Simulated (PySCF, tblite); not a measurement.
# CHO2+: changes of charge, part 3 of 3

tblite 0.8.0 and PySCF 2.14.0. Atoms count from 0.

## 23. Single point (CHO₂ radical, O=[C]O): wavefunction

Geometry: PBE0-D3(BJ)/def2-SVP.

What the job is given:

```
{"job": {"kind": "sp", "xc": "MP2", "basis": "ma-def2-TZVP", "grid": 2}, "charge": 0, "multiplicity": 2}
O      0.913638    -1.213169    -0.692451
C      0.356758    -0.176648    -0.643510
O     -0.463549     0.254798     0.305340
H     -0.762783     1.143402     0.071813
```

Method: wavefunction single point, frozen core, gas phase.

The program printed:

```text
final grid: 39000 points
cycle   1  E = -188.2057992568  dE = -4.158e-02  |g| = 1.018e-01  |ddm| = 2.474e-01
cycle   2  E = -188.2121429559  dE = -6.344e-03  |g| = 4.184e-02  |ddm| = 1.283e-01
cycle   3  E = -188.2135631434  dE = -1.420e-03  |g| = 2.023e-02  |ddm| = 3.816e-02
cycle   4  E = -188.2143957023  dE = -8.326e-04  |g| = 1.044e-02  |ddm| = 5.114e-02
cycle   5  E = -188.2145507563  dE = -1.551e-04  |g| = 6.289e-03  |ddm| = 1.480e-02
cycle   6  E = -188.2146718840  dE = -1.211e-04  |g| = 4.117e-03  |ddm| = 1.352e-02
cycle   7  E = -188.2147380095  dE = -6.613e-05  |g| = 2.838e-03  |ddm| = 1.039e-02
cycle   8  E = -188.2147740311  dE = -3.602e-05  |g| = 1.553e-03  |ddm| = 9.496e-03
cycle   9  E = -188.2147843299  dE = -1.030e-05  |g| = 9.565e-04  |ddm| = 5.028e-03
cycle  10  E = -188.2147882917  dE = -3.962e-06  |g| = 5.880e-04  |ddm| = 2.888e-03
cycle  11  E = -188.2147901206  dE = -1.829e-06  |g| = 2.719e-04  |ddm| = 2.515e-03
cycle  12  E = -188.2147904412  dE = -3.206e-07  |g| = 8.511e-05  |ddm| = 1.126e-03
cycle  13  E = -188.2147904602  dE = -1.898e-08  |g| = 3.665e-05  |ddm| = 2.399e-04
cycle  14  E = -188.2147904625  dE = -2.365e-09  |g| = 1.817e-05  |ddm| = 8.261e-05
converged SCF energy = -188.2147904625
E(HF, exact integrals) = -188.2148998882
E(MP2) = -188.8104016557
```

Wall time 3.4 s (1 thread of Arm Neoverse V2, shared host); peak memory 0.48 GiB.

## 24. Changes of charge: MP2/ma-def2-TZVP

This step combines the energies above: geometries from PBE0-D3(BJ)/def2-SVP, zero-point and thermal terms from PBE0-D3(BJ)/def2-SVP.

What the job is given:

```
{"job": {"kind": "rx", "dirs": [-1], "geom": {"xc": "PBE0", "basis": "def2-SVP", "d3": "d3bj", "grid": 1}, "hess": 1, "level": {"xc": "MP2", "basis": "ma-def2-TZVP"}}, "charge": 1, "multiplicity": 1}
O      1.595926    -0.203479    -0.205695
C      0.478185    -0.116913    -0.141026
O     -0.724143    -0.088371     0.021283
H     -1.326205     0.407652    -0.587606
```

Output (the driver's rows laid out field by field):

```text
ionisation and electron attachment, MP2/ma-def2-TZVP // PBE0-D3(BJ)/def2-SVP

row 1
  change                  reduction
  charge                  0
  multiplicity            2
  vertical_ev             5.1949
  vertical_s2             0.754
  formula                 CHO2
  smiles                  O=[C]O
  kept                    yes
  pieces                  1
  point_group             Cs
  adiabatic_electronic_ev 7.7914
  adiabatic_ev            7.7937
  free_energy_ev          7.83
  s2                      0.764
  bonds_moved             1 2 1.214 1.326; 0 1 1.123 1.178; 2 3 0.99 0.966
  spin_on                 1 C 0.711; 0 O 0.167; 2 O 0.132
  charge_moved            1 C -0.452; 0 O -0.282; 2 O -0.157; 3 H -0.109
  vertical_back_ev        9.322
  relaxation_parent_ev    1.5306
  relaxation_ion_ev       2.5964
  reorganisation_ev       4.127
```

Run time: 11 s. Hardware: 1 thread of Arm Neoverse V2, shared host; peak memory 0.48 GiB.

Energy taken up on oxidation, or given off on reduction (eV; adiabatic with zero-point energy):

```
                    change  product  vertical  adiabatic  free energy  reorganisation  ⟨S²⟩
reduction (multiplicity 2)   O=[C]O      5.19       7.79         7.83            4.13  0.76
```

On reduction to multiplicity 2 charge changes most on C1 (-0.45 e), O0 (-0.28 e), O2 (-0.16 e); the spin sits on C1 (0.71), O0 (0.17), O2 (0.13); the bond C1–O2 goes from 1.214 to 1.326 Å.

## 25. Single point (CHO2+): HF/ma-def2-TZVP

Geometry: PBE0-D3(BJ)/def2-SVP.

What the job is given:

```
{"job": {"kind": "sp", "xc": "HF", "basis": "ma-def2-TZVP", "grid": 2}, "charge": 1, "multiplicity": 1}
O      1.595926    -0.203479    -0.205695
C      0.478185    -0.116913    -0.141026
O     -0.724143    -0.088371     0.021283
H     -1.326205     0.407652    -0.587606
```

The program printed:

```text
final grid: 39000 points
cycle   1  E = -187.7786399383  dE =  1.244e+00  |g| = 8.137e-01  |ddm| = 1.594e+00
cycle   2  E = -187.8688598135  dE = -9.022e-02  |g| = 6.093e-01  |ddm| = 6.808e-01
cycle   3  E = -187.9304732227  dE = -6.161e-02  |g| = 1.013e-01  |ddm| = 3.130e-01
cycle   4  E = -187.9323885314  dE = -1.915e-03  |g| = 2.537e-02  |ddm| = 5.970e-02
cycle   5  E = -187.9325808926  dE = -1.924e-04  |g| = 9.344e-03  |ddm| = 2.443e-02
cycle   6  E = -187.9326067973  dE = -2.590e-05  |g| = 3.940e-03  |ddm| = 6.514e-03
cycle   7  E = -187.9326153288  dE = -8.531e-06  |g| = 1.095e-03  |ddm| = 5.654e-03
cycle   8  E = -187.9326162294  dE = -9.006e-07  |g| = 3.987e-04  |ddm| = 1.643e-03
cycle   9  E = -187.9326164123  dE = -1.829e-07  |g| = 1.628e-04  |ddm| = 6.619e-04
cycle  10  E = -187.9326164440  dE = -3.175e-08  |g| = 3.951e-05  |ddm| = 3.475e-04
cycle  11  E = -187.9326164453  dE = -1.266e-09  |g| = 5.342e-06  |ddm| = 7.420e-05
converged SCF energy = -187.9326164453
```

Run time: 0.35 s. Hardware: 1 thread of Arm Neoverse V2, shared host; peak memory 0.48 GiB.

## 26. Single point (CHO2 radical): HF/ma-def2-TZVP

Geometry: PBE0-D3(BJ)/def2-SVP, that of another charge or spin state.

What the job is given:

```
{"job": {"kind": "sp", "xc": "HF", "basis": "ma-def2-TZVP", "grid": 2}, "charge": 0, "multiplicity": 2}
O      1.595926    -0.203479    -0.205695
C      0.478185    -0.116913    -0.141026
O     -0.724143    -0.088371     0.021283
H     -1.326205     0.407652    -0.587606
```

The program printed:

```text
final grid: 39000 points
cycle   1  E = -188.1008706004  dE = -4.808e-03  |g| = 5.425e-02  |ddm| = 9.255e-02
cycle   2  E = -188.1017452591  dE = -8.747e-04  |g| = 4.456e-02  |ddm| = 3.204e-01
cycle   3  E = -188.1025292093  dE = -7.840e-04  |g| = 9.331e-03  |ddm| = 6.015e-02
cycle   4  E = -188.1027483745  dE = -2.192e-04  |g| = 5.420e-03  |ddm| = 1.508e-01
cycle   5  E = -188.1028900678  dE = -1.417e-04  |g| = 2.944e-03  |ddm| = 1.591e-01
cycle   6  E = -188.1029288977  dE = -3.883e-05  |g| = 2.210e-03  |ddm| = 4.943e-02
cycle   7  E = -188.1029712991  dE = -4.240e-05  |g| = 1.725e-03  |ddm| = 5.551e-02
cycle   8  E = -188.1030129341  dE = -4.164e-05  |g| = 1.373e-03  |ddm| = 5.660e-02
cycle   9  E = -188.1030362550  dE = -2.332e-05  |g| = 1.188e-03  |ddm| = 3.403e-02
cycle  10  E = -188.1030648460  dE = -2.859e-05  |g| = 9.969e-04  |ddm| = 4.924e-02
cycle  11  E = -188.1030989661  dE = -3.412e-05  |g| = 6.387e-04  |ddm| = 8.710e-02
cycle  12  E = -188.1031078398  dE = -8.874e-06  |g| = 4.330e-04  |ddm| = 3.799e-02
cycle  13  E = -188.1031123087  dE = -4.469e-06  |g| = 3.006e-04  |ddm| = 3.202e-02
cycle  14  E = -188.1031138622  dE = -1.554e-06  |g| = 1.850e-04  |ddm| = 2.002e-02
cycle  15  E = -188.1031142322  dE = -3.701e-07  |g| = 1.076e-04  |ddm| = 9.422e-03
cycle  16  E = -188.1031143320  dE = -9.981e-08  |g| = 5.241e-05  |ddm| = 5.049e-03
cycle  17  E = -188.1031143494  dE = -1.741e-08  |g| = 2.842e-05  |ddm| = 2.350e-03
cycle  18  E = -188.1031143521  dE = -2.697e-09  |g| = 1.143e-05  |ddm| = 1.006e-03
converged SCF energy = -188.1031143521
```

It took 0.69 s on 1 thread of Arm Neoverse V2, shared host; peak memory 0.48 GiB.

## 27. Single point (CHO₂+): HF/ma-def2-TZVP

Geometry: PBE0-D3(BJ)/def2-SVP, that of another charge or spin state.

What the job is given:

```
{"job": {"kind": "sp", "xc": "HF", "basis": "ma-def2-TZVP", "grid": 2}, "charge": 1, "multiplicity": 1}
O      0.913638    -1.213169    -0.692451
C      0.356758    -0.176648    -0.643510
O     -0.463549     0.254798     0.305340
H     -0.762783     1.143402     0.071813
```

The program printed:

```text
final grid: 39000 points
cycle   1  E = -187.6316302092  dE =  1.010e+00  |g| = 9.106e-01  |ddm| = 1.528e+00
cycle   2  E = -187.6959730260  dE = -6.434e-02  |g| = 9.117e-01  |ddm| = 8.752e-01
cycle   3  E = -187.8413534506  dE = -1.454e-01  |g| = 1.188e-01  |ddm| = 4.259e-01
cycle   4  E = -187.8445456848  dE = -3.192e-03  |g| = 4.209e-02  |ddm| = 7.641e-02
cycle   5  E = -187.8452296698  dE = -6.840e-04  |g| = 1.964e-02  |ddm| = 3.823e-02
cycle   6  E = -187.8454470192  dE = -2.173e-04  |g| = 1.100e-02  |ddm| = 1.820e-02
cycle   7  E = -187.8455842173  dE = -1.372e-04  |g| = 4.745e-03  |ddm| = 2.016e-02
cycle   8  E = -187.8456200374  dE = -3.582e-05  |g| = 1.873e-03  |ddm| = 1.134e-02
cycle   9  E = -187.8456266642  dE = -6.627e-06  |g| = 7.177e-04  |ddm| = 5.326e-03
cycle  10  E = -187.8456275081  dE = -8.440e-07  |g| = 2.184e-04  |ddm| = 2.032e-03
cycle  11  E = -187.8456275712  dE = -6.310e-08  |g| = 7.431e-05  |ddm| = 5.427e-04
cycle  12  E = -187.8456275767  dE = -5.508e-09  |g| = 2.187e-05  |ddm| = 1.521e-04
converged SCF energy = -187.8456275767
```

Run time: 0.37 s. Hardware: 1 thread of Arm Neoverse V2, shared host; peak memory 0.48 GiB.

## 28. Single point (CHO₂ radical, O=[C]O): HF/ma-def2-TZVP

Geometry: PBE0-D3(BJ)/def2-SVP.

What the job is given:

```
{"job": {"kind": "sp", "xc": "HF", "basis": "ma-def2-TZVP", "grid": 2}, "charge": 0, "multiplicity": 2}
O      0.913638    -1.213169    -0.692451
C      0.356758    -0.176648    -0.643510
O     -0.463549     0.254798     0.305340
H     -0.762783     1.143402     0.071813
```

The program printed:

```text
final grid: 39000 points
cycle   1  E = -188.2057992568  dE = -4.158e-02  |g| = 1.018e-01  |ddm| = 2.474e-01
cycle   2  E = -188.2121429559  dE = -6.344e-03  |g| = 4.184e-02  |ddm| = 1.283e-01
cycle   3  E = -188.2135631434  dE = -1.420e-03  |g| = 2.023e-02  |ddm| = 3.816e-02
cycle   4  E = -188.2143957023  dE = -8.326e-04  |g| = 1.044e-02  |ddm| = 5.114e-02
cycle   5  E = -188.2145507563  dE = -1.551e-04  |g| = 6.289e-03  |ddm| = 1.480e-02
cycle   6  E = -188.2146718840  dE = -1.211e-04  |g| = 4.117e-03  |ddm| = 1.352e-02
cycle   7  E = -188.2147380095  dE = -6.613e-05  |g| = 2.838e-03  |ddm| = 1.039e-02
cycle   8  E = -188.2147740311  dE = -3.602e-05  |g| = 1.553e-03  |ddm| = 9.496e-03
cycle   9  E = -188.2147843299  dE = -1.030e-05  |g| = 9.565e-04  |ddm| = 5.028e-03
cycle  10  E = -188.2147882917  dE = -3.962e-06  |g| = 5.880e-04  |ddm| = 2.888e-03
cycle  11  E = -188.2147901206  dE = -1.829e-06  |g| = 2.719e-04  |ddm| = 2.515e-03
cycle  12  E = -188.2147904412  dE = -3.206e-07  |g| = 8.511e-05  |ddm| = 1.126e-03
cycle  13  E = -188.2147904602  dE = -1.898e-08  |g| = 3.665e-05  |ddm| = 2.399e-04
cycle  14  E = -188.2147904625  dE = -2.365e-09  |g| = 1.817e-05  |ddm| = 8.261e-05
converged SCF energy = -188.2147904625
```

It took 0.56 s on 1 thread of Arm Neoverse V2, shared host; peak memory 0.48 GiB.

## 29. Changes of charge: HF/ma-def2-TZVP

This step combines the energies above: geometries from PBE0-D3(BJ)/def2-SVP, zero-point and thermal terms from PBE0-D3(BJ)/def2-SVP.

What the job is given:

```
{"job": {"kind": "rx", "dirs": [-1], "geom": {"xc": "PBE0", "basis": "def2-SVP", "d3": "d3bj", "grid": 1}, "hess": 1, "level": {"xc": "HF", "basis": "ma-def2-TZVP"}}, "charge": 1, "multiplicity": 1}
O      1.595926    -0.203479    -0.205695
C      0.478185    -0.116913    -0.141026
O     -0.724143    -0.088371     0.021283
H     -1.326205     0.407652    -0.587606
```

Output (the driver's rows laid out field by field):

```text
ionisation and electron attachment, HF/ma-def2-TZVP // PBE0-D3(BJ)/def2-SVP

row 1
  change                  reduction
  charge                  0
  multiplicity            2
  vertical_ev             4.6395
  vertical_s2             0.754
  formula                 CHO2
  smiles                  O=[C]O
  kept                    yes
  pieces                  1
  point_group             Cs
  adiabatic_electronic_ev 7.6783
  adiabatic_ev            7.6807
  free_energy_ev          7.717
  s2                      0.764
  bonds_moved             1 2 1.214 1.326; 0 1 1.123 1.178; 2 3 0.99 0.966
  spin_on                 1 C 0.711; 0 O 0.167; 2 O 0.132
  charge_moved            1 C -0.452; 0 O -0.282; 2 O -0.157; 3 H -0.109
  vertical_back_ev        10.0454
  relaxation_parent_ev    2.3671
  relaxation_ion_ev       3.0389
  reorganisation_ev       5.406
```

Wall time 2.1 s (1 thread of Arm Neoverse V2, shared host); peak memory 0.48 GiB.

Energy taken up on oxidation, or given off on reduction (eV; adiabatic with zero-point energy):

```
                    change  product  vertical  adiabatic  free energy  reorganisation  ⟨S²⟩
reduction (multiplicity 2)   O=[C]O      4.64       7.68         7.72            5.41  0.76
```

On reduction to multiplicity 2 charge changes most on C1 (-0.45 e), O0 (-0.28 e), O2 (-0.16 e); the spin sits on C1 (0.71), O0 (0.17), O2 (0.13); the bond C1–O2 goes from 1.214 to 1.326 Å.

## 30. Results

The summary covers parts 1 to 3.

| quantity | value |
| --- | --- |
| strongest single infrared mode (GFN2-xTB) | 2553 cm⁻¹, 837 km/mol |
| zero-point energy (GFN2-xTB) | 12.6 kcal/mol |
| point group | Cs |
| rotational constants (main isotopes) | 822.64, 10.84, 10.70 GHz |
| energy given off on adding an electron (PBE0-D3(BJ)/ma-def2-TZVP) | vertical 5.71 eV, adiabatic 8.14 eV |
| energy given off on adding an electron (CCSD(T)/ma-def2-TZVP) | vertical 5.24 eV, adiabatic 7.98 eV |
| energy given off on adding an electron (MP2/ma-def2-TZVP) | vertical 5.19 eV, adiabatic 7.79 eV |
| energy given off on adding an electron (HF/ma-def2-TZVP) | vertical 4.64 eV, adiabatic 7.68 eV |

**Reading.** No mode is imaginary among the 6: a minimum at this level. The strongest single mode, at 2553 cm⁻¹, moves mainly C1. Unscaled tight-binding wavenumbers are off by several per cent, some by more. Its intensities can rank the bands wrongly. The optimisation took 4 steps and gained 0.077 eV; among the close pairs (by a distance rule), C1–O2 changed most, from 1.187 to 1.214 Å (PBE0/def2-SVP). At PBE0/ma-def2-TZVP, counted by nearest atom on the grid, the HOMO lies on O0, O2 about 45 % each; C1 7 %, the LUMO on C1 49 %; O0 28 %. At PBE0-D3(BJ)/ma-def2-TZVP, relaxation with the zero-point term after reduction moves the energy given off from 5.71 eV (vertical) to 8.14 eV (adiabatic, with zero-point energy).
